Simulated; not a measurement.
input.yaml

```yaml
crystal:
  periodic: [false, false, false]
  atoms:
    - { symbol: B, position_ang: [0.009239, 0.379751, -0.054726] }
    - { symbol: H, position_ang: [-0.223956, 0.783976, 1.058698] }
    - { symbol: H, position_ang: [1.117502, 0.263061, -0.517902] }
    - { symbol: F, position_ang: [-1.018075, 0.078844, -0.830202] }
    - { symbol: P, position_ang: [0.230008, -3.015561, 1.110395] }
    - { symbol: H, position_ang: [-0.726874, -2.602256, 0.133351] }
    - { symbol: H, position_ang: [1.334408, -2.477603, 0.379627] }
    - { symbol: H, position_ang: [0.062148, -1.83261, 1.898058] }
basis:
  gaussian: { orbitals: def2-SVP }
hamiltonian:
  xc: b3lyp
  dispersion: d4
neb:
  order_check: false
  images: 7
  f_tol: 0.05
  max_iterations: 60
  final_atoms:
    - { symbol: B, position_ang: [0.27329729, -0.74246042, -0.30091501] }
    - { symbol: H, position_ang: [-0.68145152, 0.79896655, 2.20049105] }
    - { symbol: H, position_ang: [1.27773115, -0.07794399, -0.41079574] }
    - { symbol: F, position_ang: [-0.88570179, -0.15870113, -0.57260315] }
    - { symbol: P, position_ang: [0.32097681, -2.53009616, 0.39491875] }
    - { symbol: H, position_ang: [-0.70626164, -3.10242752, -0.40916966] }
    - { symbol: H, position_ang: [1.43018708, -2.97849695, -0.37686016] }
    - { symbol: H, position_ang: [-0.24437738, 0.3687616, 2.65223292] }
  initial_path:
    images:
      - { positions_ang: [[0.009239, 0.379751, -0.054726], [-0.223956, 0.783976, 1.058698], [1.117502, 0.263061, -0.517902], [-1.018075, 0.078844, -0.830202], [0.230008, -3.015561, 1.110395], [-0.726874, -2.602256, 0.133351], [1.334408, -2.477603, 0.379627], [0.062148, -1.83261, 1.898058]] }
      - { positions_ang: [[0.00998794, 0.2856036, -0.03964463], [-0.16722294, 0.58653766, 1.18040993], [1.09968857, 0.19653238, -0.53423665], [-1.04526292, 0.06356231, -0.78794835], [0.19271964, -2.78587652, 1.00548295], [-0.71762383, -2.67832607, 0.05378392], [1.35737181, -2.49596211, 0.45794503], [0.05474173, -1.59446925, 1.84150679]] }
      - { positions_ang: [[0.01073689, 0.1914562, -0.02456325], [-0.11048989, 0.38909931, 1.30212186], [1.08187515, 0.13000377, -0.5505713], [-1.07245084, 0.04828062, -0.7456947], [0.15543128, -2.55619205, 0.90057091], [-0.70837366, -2.75439614, -0.02578315], [1.38033562, -2.51432122, 0.53626305], [0.04733545, -1.35632849, 1.78495558]] }
      - { positions_ang: [[0.01148583, 0.0973088, -0.00948188], [-0.05375683, 0.19166097, 1.42383379], [1.06406172, 0.06347515, -0.56690595], [-1.09963876, 0.03299893, -0.70344104], [0.11814292, -2.32650757, 0.79565886], [-0.69912349, -2.83046621, -0.10535023], [1.40329943, -2.53268033, 0.61458108], [0.03992918, -1.11818774, 1.72840437]] }
      - { positions_ang: [[0.01223478, 0.0031614, 0.0055995], [0.00297622, -0.00577737, 1.54554572], [1.0462483, -0.00305347, -0.5832406], [-1.12682667, 0.01771724, -0.66118739], [0.08085457, -2.09682309, 0.69074682], [-0.68987332, -2.90653628, -0.18491731], [1.42626323, -2.55103945, 0.6928991], [0.0325229, -0.88004698, 1.67185316]] }
      - { positions_ang: [[0.0775004, -0.18324405, -0.07102913], [-0.16813071, 0.19540861, 1.70928205], [1.10411901, -0.0217761, -0.54012938], [-1.06654545, -0.02638735, -0.63904133], [0.14088513, -2.20514136, 0.6167898], [-0.6939704, -2.95550909, -0.2409804], [1.4272442, -2.65790382, 0.42545929], [-0.03670217, -0.56784484, 1.9169481]] }
      - { positions_ang: [[0.14276603, -0.36964951, -0.14765776], [-0.33923765, 0.39659459, 1.87301838], [1.16198972, -0.04049873, -0.49701817], [-1.00626423, -0.07049194, -0.61689527], [0.20091569, -2.31345963, 0.54283278], [-0.69806748, -3.0044819, -0.29704348], [1.42822516, -2.7647682, 0.15801947], [-0.10592724, -0.25564269, 2.16204304]] }
      - { positions_ang: [[0.20803166, -0.55605496, -0.22428639], [-0.51034458, 0.59778057, 2.03675472], [1.21986043, -0.05922136, -0.45390695], [-0.94598301, -0.11459653, -0.59474921], [0.26094625, -2.42177789, 0.46887577], [-0.70216456, -3.05345471, -0.35310657], [1.42920612, -2.87163258, -0.10942034], [-0.17515231, 0.05655946, 2.40713798]] }
      - { positions_ang: [[0.27329729, -0.74246042, -0.30091501], [-0.68145152, 0.79896655, 2.20049105], [1.27773115, -0.07794399, -0.41079574], [-0.88570179, -0.15870113, -0.57260315], [0.32097681, -2.53009616, 0.39491875], [-0.70626164, -3.10242752, -0.40916966], [1.43018708, -2.97849695, -0.37686016], [-0.24437738, 0.3687616, 2.65223292]] }
```

Run as:

```bash
$ dft run input.yaml --threads 1 --pin off --max-ram 2048MiB --backend cpu --events-out ev --progress --plain --runs-dir out
```

Hardware: 1 thread of Arm Neoverse V1, with other jobs on the host.

Task: Roughly how long does this run take, and how much memory?

Result: 7 min, with a peak of 0.13 GiB, for 32 band iterations.
